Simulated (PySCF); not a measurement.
# One shape, several levels: [NH2]− (SMILES [NH2-])

Aim: a comparison of 5 runs (HF/STO-3G, HF/3-21G, B3LYP/6-31G*, B2PLYP/aug-cc-pVTZ, SCS-MP2/aug-cc-pVTZ) of [NH2]−. The job is set up through a Python script.

Program for the calculation: PySCF 2.14.0.

1 further run of the same task is left out (set aside as unsound or not needed).

## Step 1: The molecule

The species is [NH2]− (3 atoms), meant as a singlet with charge -1. As SMILES, `[NH2-]`. The coordinates come from a PBE0-D4/def2-TZVPD relaxation.

Bond lengths: N1–H2 1.027 Å, N1–H3 1.027 Å. Angles: H2–N1–H3 101.8°.

## Step 2: A single-point energy at HF/STO-3G (run 1)

Contents of input.py:

```python
# [NH2-]
from pyscf import gto, scf

mol = gto.Mole()
mol.atom = '''
N        0.342200      -0.203000       0.168700
H        0.125500       0.801200       0.156000
H       -0.467700      -0.598200      -0.324700
'''
mol.charge = -1
mol.max_memory = 1860
mol.basis = 'sto-3g'
mol.verbose = 4
mol.build()

mf = scf.RHF(mol)
mf.conv_tol = 1e-10
mf.kernel()
if not mf.converged:
    mf = mf.newton().run(mf.mo_coeff, mf.mo_occ)

energy = mf.e_tot
print('Final energy', energy)
```

Run with:

```console
OMP_NUM_THREADS=1 python input.py
```

What it wrote:

```text
PySCF version 2.14.0

[INPUT] num. atoms = 3
[INPUT] num. electrons = 10
[INPUT] charge = -1
[INPUT] spin (= nelec alpha-beta = 2S) = 0
[INPUT] symmetry False subgroup None
[INPUT] Mole.unit = angstrom
[INPUT] Symbol           X                Y                Z      unit          X                Y                Z       unit  Magmom
[INPUT]  1 N      0.342200000000  -0.203000000000   0.168700000000 AA    0.646664279826  -0.383614403287   0.318796797214 Bohr   0.0
[INPUT]  2 H      0.125500000000   0.801200000000   0.156000000000 AA    0.237160628633   1.514048571002   0.294797275432 Bohr   0.0
[INPUT]  3 H     -0.467700000000  -0.598200000000  -0.324700000000 AA   -0.883824908459  -1.130434167715  -0.613594072646 Bohr   0.0

nuclear repulsion = 7.54285241955884
number of shells = 5
number of NR pGTOs = 21
number of NR cGTOs = 7
basis = sto-3g
ecp = {}

******** <class 'pyscf.scf.hf.RHF'> ********
method = RHF
initial guess = minao
damping factor = 0
level_shift factor = 0
DIIS = <class 'pyscf.scf.diis.CDIIS'>
diis_start_cycle = 1
diis_space = 8
diis_damp = 0
SCF conv_tol = 1e-10
SCF conv_tol_grad = None
SCF max_cycles = 50
direct_scf = True
direct_scf_tol = 1e-13
Set gradient conv threshold to 1e-05
Initial guess from minao.
init E= -54.5327753363271
  HOMO = -0.155090250987792  LUMO = 0.547084672695296  gap/eV = 19.10715
cycle= 1 E= -54.4714565461007  delta_E= 0.0613  |g|= 0.536  |ddm|= 1.99
  HOMO = 0.355195302610126  LUMO = 1.1936179777418  gap/eV = 22.81464
cycle= 2 E= -54.5777352883682  delta_E= -0.106  |g|= 0.0256  |ddm|= 0.829
  HOMO = 0.199581832101496  LUMO = 1.13610681843976  gap/eV = 25.48414
cycle= 3 E= -54.5779116143321  delta_E= -0.000176  |g|= 0.00397  |ddm|= 0.0264
  HOMO = 0.198727967022037  LUMO = 1.13624357029972  gap/eV = 25.51110
cycle= 4 E= -54.5779178540253  delta_E= -6.24e-06  |g|= 0.00023  |ddm|= 0.00717
  HOMO = 0.19876219701618  LUMO = 1.13620445875502  gap/eV = 25.50910
cycle= 5 E= -54.5779178784067  delta_E= -2.44e-08  |g|= 2.21e-05  |ddm|= 0.000554
  HOMO = 0.198756422810883  LUMO = 1.13621191255763  gap/eV = 25.50946
cycle= 6 E= -54.5779178787831  delta_E= -3.76e-10  |g|= 1.59e-06  |ddm|= 9.24e-05
  HOMO = 0.198756883057651  LUMO = 1.13620949226785  gap/eV = 25.50938
cycle= 7 E= -54.5779178787841  delta_E= -1.08e-12  |g|= 1.25e-09  |ddm|= 3.85e-06
  HOMO = 0.19875688407391  LUMO = 1.13620949255359  gap/eV = 25.50938
Extra cycle  E= -54.5779178787841  delta_E=    0  |g|= 2.17e-10  |ddm|= 1.9e-09
converged SCF energy = -54.5779178787841
Final energy -54.577917878784135
```

Run time: 0.44 s. Hardware: 1 thread of Arm Neoverse V2, shared host; peak memory 0.099 GiB.

## Step 3: A single-point energy at HF/3-21G (run 2)

Contents of calc.py:

```python
from pyscf import gto

mol = gto.Mole()
mol.atom = [
    ('N', (0.342200, -0.203000, 0.168700)),
    ('H', (0.125500, 0.801200, 0.156000)),
    ('H', (-0.467700, -0.598200, -0.324700)),
]
mol.basis = '3-21g'
mol.charge = -1
mol.max_memory = 1860
mol.verbose = 3
mol.build()

mf = mol.RHF()
mf.conv_tol = 1e-10
mf.kernel()
if not mf.converged:
    mf = mf.newton().run(mf.mo_coeff, mf.mo_occ)

e_final = mf.e_tot
print('E = %.10f Eh' % e_final)
```

Run with:

```console
OMP_NUM_THREADS=1 python calc.py
```

What it wrote:

```text
converged SCF energy = -55.1341042034482
E = -55.1341042034 Eh
```

Run time: 0.52 s. Hardware: 1 thread of Arm Neoverse V2, shared host; peak memory 0.12 GiB.

Runs 3 to 4 aren't shown in full; the table further down has their settings and results.

## Step 4: A single-point energy at SCS-MP2/aug-cc-pVTZ (run 5)

Contents of run.py:

```python
from pyscf import gto, mp

molecule = gto.M(
    atom=[
    ('N', (0.342200, -0.203000, 0.168700)),
    ('H', (0.125500, 0.801200, 0.156000)),
    ('H', (-0.467700, -0.598200, -0.324700)),
],
    basis='aug-cc-pvtz',
    verbose=4,
    charge=-1,
    max_memory=1860,
)

hf = molecule.RHF()
hf.conv_tol = 1e-10
hf.kernel()
if not hf.converged:
    hf = hf.newton().run(hf.mo_coeff, hf.mo_occ)

pt = mp.MP2(hf, frozen=1).run()
etot = hf.e_tot + 1.2 * pt.e_corr_os + pt.e_corr_ss / 3
print(f'total energy: {etot:.8f} hartree')
```

Run with:

```console
OMP_NUM_THREADS=1 python run.py
```

What it wrote:

```text
PySCF version 2.14.0

[INPUT] num. atoms = 3
[INPUT] num. electrons = 10
[INPUT] charge = -1
[INPUT] spin (= nelec alpha-beta = 2S) = 0
[INPUT] symmetry False subgroup None
[INPUT] Mole.unit = angstrom
[INPUT] Symbol           X                Y                Z      unit          X                Y                Z       unit  Magmom
[INPUT]  1 N      0.342200000000  -0.203000000000   0.168700000000 AA    0.646664279826  -0.383614403287   0.318796797214 Bohr   0.0
[INPUT]  2 H      0.125500000000   0.801200000000   0.156000000000 AA    0.237160628633   1.514048571002   0.294797275432 Bohr   0.0
[INPUT]  3 H     -0.467700000000  -0.598200000000  -0.324700000000 AA   -0.883824908459  -1.130434167715  -0.613594072646 Bohr   0.0

[... 48 lines left out ...]
converged SCF energy = -55.548434119827
[... 1 line left out ...]
******** <class 'pyscf.mp.mp2.RMP2'> ********
nocc = 4, nmo = 91
frozen orbitals 1
E(RMP2) = -55.8094419446681  E_corr = -0.261007824841179
E(SCS-RMP2) = -55.8077003850418  E_corr = -0.259266265214883
E_corr(same-spin) = -0.0622420668398447
E_corr(oppo-spin) = -0.198765758001334
total energy: -55.80770039 hartree
```

It took 1.3 s on 1 thread of Arm Neoverse V2, shared host; peak memory 0.2 GiB.

## Step 5: Overview of the runs

```csv
run,level,integration grid,frozen core orbitals,energy (Eh),HOMO energy (eV),LUMO energy (eV),HOMO–LUMO gap (eV),wall time
1,HF/STO-3G,–,–,-54.577918,5.41,30.92,25.51,0.44 s
2,HF/3-21G,–,–,-55.134104,0.97,16.39,15.42,0.52 s
3,B3LYP/6-31G* (spherical functions),5,–,-55.836865,4.57,10.51,5.93,1.2 s
4,B2PLYP/aug-cc-pVTZ,5,1,-55.884821,0.46,3.98,3.52,5.4 s
5,SCS-MP2/aug-cc-pVTZ,–,1,-55.807700,-1.33,4.50,5.83,1.3 s
```

## Step 6: Outcome

| quantity | value |
| --- | --- |
| run 5: total energy | -55.80770 Eh |
| run 5: HOMO energy (Hartree–Fock orbitals) | -1.33 eV |
| run 5: LUMO energy (Hartree–Fock orbitals) | 4.50 eV |
| run 5: HOMO–LUMO gap (to an unbound level, set by the basis) | 5.83 eV |
| run 5: correlation energy (1 core orbital frozen) | -259.3 mEh |

**Reading.** Over runs 1, 2, 3, 4 the HOMO–LUMO gap runs from 3.52 eV (B2PLYP/aug-cc-pVTZ) to 25.51 eV (HF/STO-3G). The two ends differ in method and basis. The empty levels of an anion lie above zero and hang on the basis. A double hybrid's value is that of its SCF part. Totals of different functionals can't be ranked against each other. In runs 1, 2, 3, 4 the HOMO lies above zero, so the outermost electron may be held by the basis alone. In run 1 the basis is minimal, so the values are rough. All runs together took 8.9 s, the longest 5.4 s.
